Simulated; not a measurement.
Reading a saddle point

A first-order saddle point of C2H8Si, closed shell, PBE0-D4/def2-TZVP, with one imaginary mode of 1224i cm⁻¹:

Si1  (-1.155, 0.209, -0.243)
C2  (0.424, -1.380, -0.210)
H3  (-0.602, -0.864, -1.168)
H4  (-1.695, -0.415, 0.998)
C5  (0.061, 1.585, 0.194)
H6  (-0.001, -2.366, -0.035)
H7  (1.142, -1.403, -1.029)
H8  (0.908, -0.999, 0.688)
H9  (0.774, 1.718, -0.623)
H10  (-0.472, 2.531, 0.313)
H11  (0.617, 1.384, 1.114)
(Å)

Basis: def2-TZVPP and def2-QZVPP; cores frozen in the correlated methods. Extrapolation: Hartree–Fock as exp(−7.88 √X), correlation as X^−2.97.

(1) Which contacts change along the imaginary mode, and what lies on either side? (A judgement: the text doesn't fix the answer.)

(2) Which side is lower, and how far does the saddle lie above each? (Judge from chemistry; the value comes from the calculation.)

The T1 diagnostic stays at or below 0.014. The restricted Hartree–Fock reference is unstable towards an unrestricted one at one or more of these structures.

Answers

(1) The calculation gives: The step is C₂H₈Si (C[SiH2]C) → CH₄Si ([CH3][SiH]) + CH₄, with the molecules in contact on both sides. Shortening one way: C2–H3; lengthening the same way: Si1–C2, Si1–H3.
```csv
pair,one side (Å),saddle (Å),other side (Å)
C2–H3,2.76,1.50,1.11
Si1–C2,1.87,2.24,2.98
Si1–H3,1.49,1.52,2.25
```

(2) Computed: The side with Si1–C2, Si1–H3 short is lower by 2.300 eV; the saddle lies 3.274 eV above it and 0.974 eV above the other (CCSD(T) at an estimated basis limit (MP2 extrapolated from triple and quadruple zeta, plus CCSD(T) − MP2 in triple zeta); electronic energies).

Losses and insertions of silylenes and their heavier kin drive the gas-phase chemistry of silicon and germanium vapour deposition.

Labels in which every atom is bracketed show which atoms are joined, not bond orders.

For scale, one of the runs: CCSD(T)/def2-TZVPP, 216 basis functions, launched by `dft run in.yaml --threads 2 --pin off --events-out ev --progress --plain --max-ram 4352MiB`. Time: 64 s of wall clock on 2 CPU threads of an Arm Neoverse V2; the host was shared. Peak host memory: 3.1 GiB.
